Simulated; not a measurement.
**Cuprite Ag₂O**

All values below come from r²SCAN (plane waves, PAW).

Numerical settings: plane-wave cutoff 600 eV, 12×12×12 k mesh, finite displacements, no spin polarisation, scalar-relativistic PAW data made under PBE.

Cell: measured lattice: a = b = c = 4.7450 Å, α = β = γ = 90.00°.

```yaml
electronic dielectric constant ε∞: 6.37
dielectric constant ε0 (ions relaxed): 6.99
```

Note: the cell isn't this level's own, so it is under some stress, which shifts stiffness and frequencies.

The program is an electronic-structure code.
